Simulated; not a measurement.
# C2H3F (built from SMILES C[C]F): a barrier at many levels of theory

How high is the barrier of this step (H1–C3 formed, H1–C2 broken), and how far do cheaper methods land from CCSD(T)?

Computed with an electronic-structure code, Gaussian basis. Level: single points in def2-TZVPP on PBE0-D4/def2-TZVP structures.

Levels: SPW92, PBE-D4, BLYP-D4, r2SCAN-D4, B97M-V, PBE0-D4, B3LYP-D4, r2SCAN0-D4, BHLYP-D4, CAM-B3LYP-D4, wB97X-V, wB97M-V, B2PLYP, PBE-QIDH, RPA on PBE, Hartree-Fock, MP2, CCSD, CCSD(T). The reference is CCSD(T) at the basis limit, from triple and quadruple zeta. Zero-point energies come from PBE0-D4 vibrations.

Correlated methods freeze the cores. B3LYP uses VWN-RPA correlation. B2PLYP carries no dispersion term here.

4 further runs of the same task are left out: 4 set aside as unsound or not needed.

**1. Start, saddle and end, as given**

Charge 0, multiplicity 1. The folders r, ts and p hold the start, the saddle and the end; their coordinates stand in the first inputs.

| pair | r (Å) | ts (Å) | p (Å) |
| --- | --- | --- | --- |
| H1–C3 | 2.038 | 1.286 | 1.084 |
| H1–C2 | 1.102 | 1.345 | 2.139 |

**2. SPW92/def2-TZVPP**

The input, r/in.yaml:

```yaml
crystal:
  periodic: [false, false, false]
  atoms:
    - {symbol: H, position_ang: [0.256526, -1.062637, 0.666872]}
    - {symbol: C, position_ang: [0.300673, -0.028806, 0.288878]}
    - {symbol: C, position_ang: [-0.241063, -0.141688, -1.081202]}
    - {symbol: F, position_ang: [-1.442916, 0.393369, -1.076925]}
    - {symbol: H, position_ang: [1.366994, 0.203067, 0.234434]}
    - {symbol: H, position_ang: [-0.240213, 0.636595, 0.968042]}
basis:
  gaussian: {orbitals: def2-TZVPP}
hamiltonian: {xc: lda}
```

The input, ts/in.yaml:

```yaml
crystal:
  periodic: [false, false, false]
  atoms:
    - {symbol: H, position_ang: [0.048501, -1.048840, 0.071519]}
    - {symbol: C, position_ang: [0.368300, 0.237642, 0.296348]}
    - {symbol: C, position_ang: [-0.191730, -0.221062, -0.882643]}
    - {symbol: F, position_ang: [-1.495562, 0.120498, -0.951050]}
    - {symbol: H, position_ang: [1.428811, 0.055051, 0.437813]}
    - {symbol: H, position_ang: [-0.158320, 0.856611, 1.028114]}
basis:
  gaussian: {orbitals: def2-TZVPP}
hamiltonian: {xc: lda}
```

The input, p/in.yaml:

```yaml
crystal:
  periodic: [false, false, false]
  atoms:
    - {symbol: H, position_ang: [0.029707, -1.334059, -0.788686]}
    - {symbol: C, position_ang: [0.393493, 0.377191, 0.441506]}
    - {symbol: C, position_ang: [-0.293445, -0.379467, -0.388462]}
    - {symbol: F, position_ang: [-1.503375, -0.032966, -0.837158]}
    - {symbol: H, position_ang: [1.368233, 0.047608, 0.772555]}
    - {symbol: H, position_ang: [0.005387, 1.321594, 0.800345]}
basis:
  gaussian: {orbitals: def2-TZVPP}
hamiltonian: {xc: lda}
```

The same command starts each run, in its folder.

Run with:

```console
> dft run in.yaml --threads 2 --pin off --events-out ev --progress --plain --max-ram 4352MiB
```

After this run come: PBE-D4/def2-TZVPP; BLYP-D4/def2-TZVPP; r2SCAN-D4/def2-TZVPP; B97M-V/def2-TZVPP; PBE0-D4/def2-TZVPP; B3LYP-D4/def2-TZVPP; r2SCAN0-D4/def2-TZVPP; BHLYP-D4/def2-TZVPP; CAM-B3LYP-D4/def2-TZVPP; wB97X-V/def2-TZVPP; wB97M-V/def2-TZVPP; B2PLYP/def2-TZVPP; PBE-QIDH/def2-TZVPP; RPA on PBE/def2-TZVPP; CCSD(T)/def2-TZVPP; MP2/def2-QZVPP; Vibrations of the start structure; Vibrations of the end structure.

Q: Predict the outcome of this session. Wanted: barrier, CCSD(T)/CBS; reverse barrier, CCSD(T)/CBS; step energy, CCSD(T)/CBS; barrier with zero-point energy; step energy with zero-point energy; imaginary mode at the saddle; largest T1 diagnostic.

As calculated:

```
                          quantity           value
              barrier, CCSD(T)/CBS   17.5 kcal/mol
      reverse barrier, CCSD(T)/CBS   70.7 kcal/mol
          step energy, CCSD(T)/CBS  -53.2 kcal/mol
    barrier with zero-point energy   16.0 kcal/mol
step energy with zero-point energy  -51.3 kcal/mol
      imaginary mode at the saddle      1294i cm⁻¹
             largest T1 diagnostic           0.018
```

CAM-B3LYP-D4 is the best functional here (0.0 kcal/mol from CCSD(T)/CBS); SPW92 is the worst (-7.5 kcal/mol). Mean unsigned error by rung: LDA 7.5, GGA 3.0, meta-GGA 1.9, hybrid 1.6, range-separated hybrid 0.3, double hybrid 0.7 kcal/mol. PBE-D4 gives a barrier 4.2 kcal/mol too low, outside chemical accuracy (1 kcal/mol). Every functional without exact exchange puts the barrier too low, the usual mark of self-interaction error, which favours the spread-out density of a saddle. The barrier rises with the share of exact exchange, from BLYP-D4 through B3LYP-D4 to BHLYP-D4 (-1.8, -0.5, +2.3 kcal/mol). Hartree-Fock, with no correlation, is off by +8.4 kcal/mol. Zero-point motion lowers the barrier by 1.5 kcal/mol. The restricted Hartree–Fock reference is unstable towards an unrestricted one at one or more of these structures.

Cost: 60 of the runs behind this (inputs of 6 atoms) took 0.5 to 28 s of wall time each (median 1.8 s), on 2 threads of Arm Neoverse V1. Among them: BLYP-D4/def2-TZVPP (3 runs), 0.8 to 0.9 s each; BHLYP-D4/def2-TZVPP (3 runs), 1.1 s each; r2SCAN-D4/def2-TZVPP (3 runs), 1.6 to 1.9 s each; wB97X-V/def2-TZVPP (3 runs), 3.2 to 3.4 s each; MP2/def2-QZVPP (3 runs), 5.5 to 6 s each; PBE0-D4/def2-TZVP vibrational analysis (3 runs), 28 s each. Each time covers all that its run computed. The hosts were shared, so the times are rough. The program was a development build.
